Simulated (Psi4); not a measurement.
# M06-L/cc-pVTZ (sweep point 6) run of OF2 (oxygen difluoride)

Aim: the vertical ionisation energy of OF2 (oxygen difluoride) at M06-L/cc-pVTZ (sweep point 6), from 2 runs. Input form: a Python script.

Program for the calculation: Psi4 1.11.

## Step 1: Starting point

The species is OF2 (3 atoms), meant as a singlet with charge 0. SMILES: `FOF`. The coordinates come from a GFN2-xTB relaxation.

Bond lengths: F1–O2 1.366 Å, O2–F3 1.366 Å. Angles: F1–O2–F3 106.0°.

## Step 2: A single-point energy at M06-L/cc-pVTZ (sweep point 6)

job.py reads:

```python
import psi4

psi4.set_memory('1600 MB')
psi4.set_num_threads(1)
psi4.core.set_output_file('f2o.out', False)

mol = psi4.geometry("""
0 1
F      1.80693722    -0.62461118     0.92766655
O      0.00137950     1.02971177     0.11351585
F     -1.80831672    -0.40510059    -1.04118240
units bohr
symmetry c1
""")

options = {'basis': 'cc-pVTZ', 'reference': 'rks', 'puream': True, 'scf_type': 'pk', 'dft_radial_points': 99, 'dft_spherical_points': 590}
psi4.set_options(options)

e = psi4.energy("m06-l", molecule=mol)
print(f'total energy {e:.8f} hartree = {e * 27.211386:.5f} eV')
```

On the command line:

```console
$ python job.py
```

f2o.out:

```text
=> Loading Basis Set <=

    Name: CC-PVTZ
    Role: ORBITAL
    Keyword: BASIS

         ---------------------------------------------------------
                                   SCF
                              RKS Reference
                        1 Threads,   1525 MiB Core
         ---------------------------------------------------------

  ==> Geometry <==

    Molecular point group: c1
    Full point group: Cs

    Geometry (in Bohr), charge = 0, multiplicity = 1:

       Center              X                  Y                   Z               Mass
    ------------   -----------------  -----------------  -----------------  -----------------
         F            2.033386479402    -0.569932340012    -0.000000000000    18.998403162730
         O            0.059124091669     1.091979959070    -0.000000000000    15.994914619570
         F           -2.083163546985    -0.349414726265     0.000000000000    18.998403162730

  Running in c1 symmetry.

  Rotational constants: A =      2.21479  B =      0.37290  C =      0.31917 [cm^-1]
  Rotational constants: A =  66397.61322  B =  11179.34976  C =   9568.33205 [MHz]
  Nuclear repulsion =   75.433387308923216

  Charge       = 0
  Multiplicity = 1
  Electrons    = 26
  Nalpha       = 13
  Nbeta        = 13

  ==> Algorithm <==

  SCF Algorithm Type is PK.
  DIIS enabled.
  MOM disabled.
  Fractional occupation disabled.
  Guess Type is SAD.
  Energy threshold   = 1.00e-06
  Density threshold  = 1.00e-06
  Integral threshold = 1.00e-12

  ==> Primary Basis <==

  Basis Set: CC-PVTZ
    Blend: CC-PVTZ
    Number of shells: 30
    Number of basis functions: 90
    Number of Cartesian functions: 105
    Spherical Harmonics?: true
    Max angular momentum: 3

  ==> DFT Potential <==

   => LibXC <=

    Version 7.1.2

   => Composite Functional: M06-L <=

    M06-L Meta-GGA XC Functional

    Deriv               =              1
    GGA                 =           TRUE
    Meta                =           TRUE

    Exchange Hybrid     =          FALSE
    MP2 Hybrid          =          FALSE

   => Exchange Functionals <=

    1.0000   XC_MGGA_X_M06_L

   => Correlation Functionals <=

    1.0000   XC_MGGA_C_M06_L

   => LibXC Density Thresholds  <==

    XC_MGGA_C_M06_L:  1.00E-12
    XC_MGGA_X_M06_L:  1.00E-15

   => Molecular Quadrature <=

    Radial Scheme          =       TREUTLER
    Pruning Scheme         =           NONE
    Nuclear Scheme         =       TREUTLER

    Blocking Scheme        =         OCTREE
    BS radius alpha        =              1
    Pruning alpha          =              1
    Radial Points          =             99
    Spherical Points       =            590
    Total Points           =         166962
    Total Blocks           =           1305
    Max Points             =            256
    Max Functions          =             90
    Weights Tolerance      =       1.00E-15

  ==> Integral Setup <==

  Using in-core PK algorithm.
   Calculation information:
      Number of atoms:                   3
      Number of AO shells:              30
      Number of primitives:             78
      Number of atomic orbitals:       105
      Number of basis functions:        90

      Integral cutoff                 1.00e-12
      Number of threads:                 1

  Performing in-core PK
  Using 16773120 doubles for integral storage.
  We computed 107704 shell quartets total.
  Whereas there are 108345 unique shell quartets.

  ==> DiskJK: Disk-Based J/K Matrices <==

    J tasked:                  Yes
    K tasked:                   No
    wK tasked:                  No
    Memory [MiB]:              500
    Schwarz Cutoff:          1E-12

  Cached 50.0% of DFT collocation blocks in 0.453 [GiB].

  Minimum eigenvalue in the overlap matrix is 7.5317813353E-03.
  Reciprocal condition number of the overlap matrix is 1.9865923303E-03.
    Using symmetric orthogonalization.

  ==> Pre-Iterations <==

  SCF Guess: Superposition of Atomic Densities via on-the-fly atomic UHF (no occupation information).

   -------------------------
    Irrep   Nso     Nmo
   -------------------------
     A         90      90
   -------------------------
    Total      90      90
   -------------------------

  ==> Iterations <==

                        Total Energy        Delta E     RMS |[F,P]|

   @RKS iter SAD:  -274.41329144077082   -2.74413e+02   0.00000e+00
   @RKS iter   1:  -274.69173701537295   -2.78446e-01   3.34785e-03 ADIIS/DIIS
   @RKS iter   2:  -274.66369313521056    2.80439e-02   4.63412e-03 ADIIS/DIIS
   @RKS iter   3:  -274.70226675117959   -3.85736e-02   2.02855e-03 ADIIS/DIIS
   @RKS iter   4:  -274.71325647814274   -1.09897e-02   1.95520e-04 ADIIS/DIIS
   @RKS iter   5:  -274.71335503634896   -9.85582e-05   4.63513e-05 DIIS
   @RKS iter   6:  -274.71335986696312   -4.83061e-06   3.82025e-06 DIIS
   @RKS iter   7:  -274.71335986967915   -2.71604e-09   3.59017e-06 DIIS
   @RKS iter   8:  -274.71335989996930   -3.02902e-08   1.19853e-06 DIIS
   @RKS iter   9:  -274.71335990370591   -3.73660e-09   5.25880e-08 DIIS
  Energy and wave function converged.

  ==> Post-Iterations <==

   Electrons on quadrature grid:
      Ntotal   =   26.0000003415 ; deviation = 3.415e-07

    Orbital Energies [Eh]
    ---------------------

    Doubly Occupied:

       1A    -24.585075     2A    -24.584873     3A    -19.181710
       4A     -1.330046     5A     -1.216382     6A     -0.906466
       7A     -0.597736     8A     -0.537960     9A     -0.506009
      10A     -0.413613    11A     -0.403646    12A     -0.401347
      13A     -0.276918

    Virtual:

      14A     -0.101588    15A     -0.058518    16A      0.521665
      17A      0.527506    18A      0.553729    19A      0.653964
      20A      0.676321    21A      0.705202    22A      0.741182
      23A      0.747224    24A      0.816424    25A      0.846840
      26A      1.276627    27A      1.305131    28A      1.324208
      29A      1.333365    30A      1.441983    31A      1.826219
      32A      1.875431    33A      1.910766    34A      1.931204
      35A      1.998695    36A      2.046835    37A      2.110060
      38A      2.354101    39A      2.387174    40A      2.541542
      41A      2.603155    42A      2.709034    43A      3.572387
      44A      3.804318    45A      3.927942    46A      4.481506
      47A      4.504012    48A      4.522737    49A      4.533313
      50A      4.726949    51A      4.869879    52A      5.059291
      53A      5.125705    54A      5.223249    55A      5.225754
      56A      5.236363    57A      5.665026    58A      5.769869
      59A      6.232531    60A      6.259127    61A      6.349081
      62A      6.642180    63A      6.827905    64A      6.947057
      65A      6.952929    66A      6.953238    67A      6.953457
      68A      6.955807    69A      6.984950    70A      6.999864
      71A      7.056569    72A      7.218785    73A      7.377666
      74A      7.457316    75A      7.497075    76A      7.501503
      77A      7.974206    78A      8.067918    79A      8.319657
      80A      8.322192    81A      8.329887    82A      8.342032
      83A      8.683085    84A      8.708258    85A      8.720368
      86A      8.826017    87A      9.445367    88A      9.762908
      89A     10.593707    90A     10.653602

    Final Occupation by Irrep:
              A
    DOCC [    13 ]
    NA   [    13 ]
    NB   [    13 ]

  @RKS Final Energy:  -274.71335990370591

   => Energetics <=

    Nuclear Repulsion Energy =             75.4333873089232156
    One-Electron Energy =                -531.5079887641451251
    Two-Electron Energy =                 210.6576544652228336
    DFT Exchange-Correlation Energy =     -29.2964129137068277
    Empirical Dispersion Energy =           0.0000000000000000
    VV10 Nonlocal Energy =                  0.0000000000000000
    Total Energy =                       -274.7133599037059071

Computation Completed

Properties will be evaluated at   0.000000,   0.000000,   0.000000 [a0]

Properties computed using the SCF density matrix

 Multipole Moments:

 ------------------------------------------------------------------------------------
     Multipole            Electronic (a.u.)      Nuclear  (a.u.)        Total (a.u.)
 ------------------------------------------------------------------------------------

 L = 1.  Multiply by 2.5417464519 to convert [e a0] to [Debye]
 Dipole X            :         -0.0197375            0.0249991            0.0052616
 Dipole Y            :         -0.3821992            0.4617161            0.0795169
 Dipole Z            :          0.0000000           -0.0000000            0.0000000
 Magnitude           :                                                    0.0796908

 ------------------------------------------------------------------------------------

	total time  =         10 seconds =       0.17 minutes
```

Standard output:

```text
total energy -274.71335990 hartree = -7475.33128 eV
```

Wall time 11 s (1 thread of Intel Xeon Platinum 8488C (Sapphire Rapids), shared host); peak memory 0.82 GiB.

(Continued in part 2 of 2.)
